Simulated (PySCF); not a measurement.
From KT3/pcSseg-2 to wB97X-D/pcSseg-2: the HOMO energy of 10 molecules

All runs: PySCF with density fitting, gas phase, non-relativistic, closed shells, each molecule at its own PBE0-D3(BJ)/def2-TZVP geometry. Shieldings use GIAOs. KT3: no exact exchange; wB97X-D: range-separated exact exchange.

HOMO energy (eV):

```csv
molecule,KT3/pcSseg-2,wB97X-D/pcSseg-2
SCc1ccco1,-5.49,-8.31
CN=C=S,-6.02,?
COc1ccsc1,-5.26,-8.07
CSc1ccoc1,-5.00,-7.80
CSC#N,-6.57,-9.51
c1ccoc1,-5.63,-8.52
OB(F)F,-9.11,-12.74
COc1cccs1,-5.00,-7.80
CC(=O)CC(F)(F)F,-6.40,-9.76
C#CC(C)=O,-6.43,-9.84
```

Question: What should wB97X-D/pcSseg-2 give for `CN=C=S`?

Answer: The functional change moves the other 9 molecules by -3.05 eV on average (standard deviation 0.32), which puts `CN=C=S` at -6.02 − 3.05 = -9.07 eV. A straight line through the pairs, y = 1.218x − 1.72, gives -9.05 eV. The run gave -8.83 eV: the mean change misses by 0.24, the line by 0.22 eV.

Question: Which of the two rules would one have trusted beforehand?

Answer: Leaving out each listed molecule in turn and predicting it from the rest, the mean change misses by 0.312 eV on average and the line by 0.168; so the fitted line, and for `CN=C=S` it was the closer one.

Question: How even is the effect, and which conclusions about the order would change?

Answer: Among the 9 molecules with both values given it runs from -3.63 eV for `OB(F)F` to -2.80 eV for `COc1cccs1`; `CN=C=S` moves by -2.81 eV, inside this range. The change is of one sign for all of them. Of the 36 pairs among the 9, 2 change order, the widest-spaced at KT3/pcSseg-2 being `CSC#N` and `CC(=O)CC(F)(F)F`, 0.17 eV apart there.

The figures describe these molecules alone; neither level is taken as the truth.

Wall time of the runs with 5 to 13 atoms in the input: wB97X-D/pcSseg-2 NMR shielding (10 runs), 5.2 s to 1.7 min each; KT3/pcSseg-2 NMR shielding (10 runs), 6 to 83 s each. They ran on one thread of various Arm Neoverse and Intel Xeon processors. This isn't a like-for-like benchmark. The hosts were shared with other jobs.
